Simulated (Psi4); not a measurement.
# CH4OSi (SMILES CO[SiH]): CAM-B3LYP/aug-cc-pVDZ (sweep point 4)

What is the vertical ionisation energy of CH4OSi at CAM-B3LYP/aug-cc-pVDZ (sweep point 4)? Input form: a Python script.

Program for the calculation: Psi4 1.11.

## Step 1: The system as given

CH4OSi: 7 atoms, total charge 0, spin state singlet. SMILES: `CO[SiH]`. The shape is that of a PBE0-D4/def2-TZVP optimisation. This is one conformer, not always the lowest.

Bond lengths: C1–O2 1.410 Å, O2–Si3 1.639 Å, C1–H4 1.092 Å, C1–H5 1.095 Å, C1–H6 1.092 Å, Si3–H7 1.552 Å. Angles: C1–O2–Si3 130.6°, O2–C1–H4 109.2°, O2–C1–H5 110.9°, O2–C1–H6 109.2°, O2–Si3–H7 97.1°, H4–C1–H5 109.5°, H4–C1–H6 108.5°, H5–C1–H6 109.5°.

## Step 2: A single-point energy at CAM-B3LYP/aug-cc-pVDZ (sweep point 4)

The input, job.py:

```python
import psi4

psi4.set_memory('1600 MB')
psi4.set_num_threads(1)
psi4.core.set_output_file('output.dat', False)

m = psi4.geometry("""
0 1
C     -0.512400     0.485500    -0.338500
O     -0.443200    -0.446500     0.717600
Si     0.796900    -1.387300     1.229900
H     -1.296400     0.180800    -1.035500
H      0.443800     0.547500    -0.868700
H     -0.769300     1.467500     0.065400
H      1.841700    -0.915600     0.184100
symmetry c1
""")

psi4.set_options({
    'basis': 'aug-cc-pVDZ',
    'puream': True,
    'scf_type': 'pk',
    'dft_radial_points': 99,
    'dft_spherical_points': 590,
})

result = psi4.energy('cam-b3lyp')
print('E =', round(result, 9))
```

Command:

```console
$ python job.py
```

output.dat:

```text
[...]
  Running in c1 symmetry.
[...]
  Nuclear repulsion =  101.069904478392957
[...]
  Multiplicity = 1
[...]
  Nalpha       = 16
  Nbeta        = 16
[...]
    Number of basis functions: 109
[...]
   @RKS iter   1:  -404.96767093428224   -4.94456e-01   6.00274e-03 ADIIS/DIIS
[...]
   @RKS iter   8:  -405.16543122582675   -4.43169e-08   5.26558e-07 DIIS
[...]
    Orbital Energies [Eh]
    ---------------------
    Doubly Occupied:
       1A    -66.241673     2A    -19.242405     3A    -10.314794
       4A     -5.381931     5A     -3.744285     6A     -3.740782
       7A     -3.735290     8A     -1.116787     9A     -0.782807
      10A     -0.610012    11A     -0.537183    12A     -0.535083
      13A     -0.473663    14A     -0.388709    15A     -0.387225
      16A     -0.288687
[...]
  @RKS Final Energy:  -405.16543122582675
   => Energetics <=
    Nuclear Repulsion Energy =            101.0699044783929565
    One-Electron Energy =                -758.7538758167032711
    Two-Electron Energy =                 279.6570798958651380
    DFT Exchange-Correlation Energy =     -27.1385397833815283
    Empirical Dispersion Energy =           0.0000000000000000
    VV10 Nonlocal Energy =                  0.0000000000000000
    Total Energy =                       -405.1654312258267510
[...]
 Multipole Moments:
 ------------------------------------------------------------------------------------
     Multipole            Electronic (a.u.)      Nuclear  (a.u.)        Total (a.u.)
 ------------------------------------------------------------------------------------
 L = 1.  Multiply by 2.5417464519 to convert [e a0] to [Debye]
 Dipole X            :          0.3617454           -0.3626770           -0.0009316
 Dipole Y            :         -3.1860706            3.6121422            0.4260716
 Dipole Z            :          3.5511110           -4.0483827           -0.4972718
 Magnitude           :                                                    0.6548412
[...]
```

Standard output:

```text
E = -405.165431226
```

Run time: 26 s. Hardware: 1 thread of AMD EPYC 9R14 (Zen 4), shared host; peak memory 0.78 GiB.

## Step 3: The doublet cation, same level

The input, job.py:

```python
import psi4

psi4.set_memory('1600 MB')
psi4.set_num_threads(1)
psi4.set_output_file('run.log', False)

mol = psi4.geometry("""
1 2
C     -0.512400     0.485500    -0.338500
O     -0.443200    -0.446500     0.717600
Si     0.796900    -1.387300     1.229900
H     -1.296400     0.180800    -1.035500
H      0.443800     0.547500    -0.868700
H     -0.769300     1.467500     0.065400
H      1.841700    -0.915600     0.184100
symmetry c1
""")

options = {'reference': 'uks', 'puream': True, 'scf_type': 'pk', 'dft_radial_points': 99, 'dft_spherical_points': 590, 'maxiter': 150}
psi4.set_options(options)

result, w = psi4.energy('cam-b3lyp/aug-cc-pVDZ', return_wfn=True)
print('E =', round(result, 9))
for k, v in sorted(psi4.core.scalar_variables().items()):
    print(f'{k:45s} {v:18.10f}')
```

Command:

```console
$ python job.py
```

run.log:

```text
[...]
  Running in c1 symmetry.
[...]
  Nuclear repulsion =  101.069904478392957
[...]
  Multiplicity = 2
[...]
  Nalpha       = 16
  Nbeta        = 15
[...]
    Number of basis functions: 109
[...]
   @UKS iter   1:  -404.62785457968664   -1.54640e-01   5.91308e-03 ADIIS/DIIS
[...]
   @UKS iter   9:  -404.83549384607858   -4.45907e-07   9.56478e-07 DIIS
[...]
   @S^2 Observed:                7.602080088E-01
[...]
    Orbital Energies [Eh]
    ---------------------
    Alpha Occupied:
       1A    -66.569882     2A    -19.484232     3A    -10.503725
       4A     -5.704362     5A     -4.065789     6A     -4.063379
       7A     -4.060853     8A     -1.348290     9A     -0.990077
      10A     -0.851137    11A     -0.760347    12A     -0.734786
      13A     -0.723492    14A     -0.607809    15A     -0.602842
      16A     -0.598205
    Alpha Virtual:
      17A     -0.288251    18A     -0.187777    19A     -0.128741
      20A     -0.116971    21A     -0.090202    22A     -0.083405
      23A     -0.080197    24A     -0.066151    25A     -0.058075
[...]
  @UKS Final Energy:  -404.83549384607858
   => Energetics <=
    Nuclear Repulsion Energy =            101.0699044783929565
    One-Electron Energy =                -750.6095875968686641
    Two-Electron Energy =                 271.6641520435356369
    DFT Exchange-Correlation Energy =     -26.9599627711384571
    Empirical Dispersion Energy =           0.0000000000000000
    VV10 Nonlocal Energy =                  0.0000000000000000
    Total Energy =                       -404.8354938460785775
[...]
 Multipole Moments:
 ------------------------------------------------------------------------------------
     Multipole            Electronic (a.u.)      Nuclear  (a.u.)        Total (a.u.)
 ------------------------------------------------------------------------------------
 L = 1.  Multiply by 2.5417464519 to convert [e a0] to [Debye]
 Dipole X            :          1.4417175           -0.3626770            1.0790405
 Dipole Y            :         -4.2024582            3.6121422           -0.5903160
 Dipole Z            :          4.2276755           -4.0483827            0.1792928
 Magnitude           :                                                    1.2429591
[...]
```

On the terminal:

```text
E = -404.835493846
CURRENT ENERGY                                   -404.8354938461
CURRENT REFERENCE ENERGY                         -404.8354938461
DD SOLVATION ENERGY                                 0.0000000000
DFT FUNCTIONAL TOTAL ENERGY                      -404.8354938461
DFT TOTAL ENERGY                                 -404.8354938461
DFT VV10 ENERGY                                     0.0000000000
DFT XC ENERGY                                     -26.9599627711
GRID ELECTRONS ALPHA                               16.0000003661
GRID ELECTRONS BETA                                15.0000003182
GRID ELECTRONS TOTAL                               31.0000006843
NUCLEAR REPULSION ENERGY                          101.0699044784
ONE-ELECTRON ENERGY                              -750.6095875969
PCM POLARIZATION ENERGY                             0.0000000000
PE ENERGY                                           0.0000000000
SCF ITERATION ENERGY                             -404.8354938461
SCF ITERATIONS                                      9.0000000000
SCF TOTAL ENERGY                                 -404.8354938461
TWO-ELECTRON ENERGY                               271.6641520435
XC GRID RADIAL POINTS                              99.0000000000
XC GRID SPHERICAL POINTS                          590.0000000000
XC GRID TOTAL POINTS                           392536.0000000000
```

Wall time 38 s (1 thread of AMD EPYC 9R14 (Zen 4), shared host); peak memory 0.79 GiB.

## Step 4: Summary of results

At CAM-B3LYP/aug-cc-pVDZ (sweep point 4):

| quantity | value |
| --- | --- |
| singlet CH4OSi: total energy | -405.16543 Eh |
| singlet CH4OSi: dipole moment | 1.66 D |
| singlet CH4OSi: HOMO energy | -7.86 eV |
| singlet CH4OSi: LUMO energy | -1.00 eV |
| singlet CH4OSi: HOMO–LUMO gap | 6.86 eV |
| doublet cation: total energy | -404.83549 Eh |
| doublet cation: HOMO energy (highest over α and β) | -16.28 eV |
| doublet cation: LUMO energy (lowest over α and β) | -10.12 eV |
| doublet cation: ⟨S²⟩ | 0.760 |
| vertical ionisation energy (to the doublet cation) | 8.978 eV |

What this shows: The vertical ionisation energy comes to 8.98 eV (207 kcal/mol). The negative HOMO energy of the first species, 7.86 eV, lies 1.12 eV below that difference.
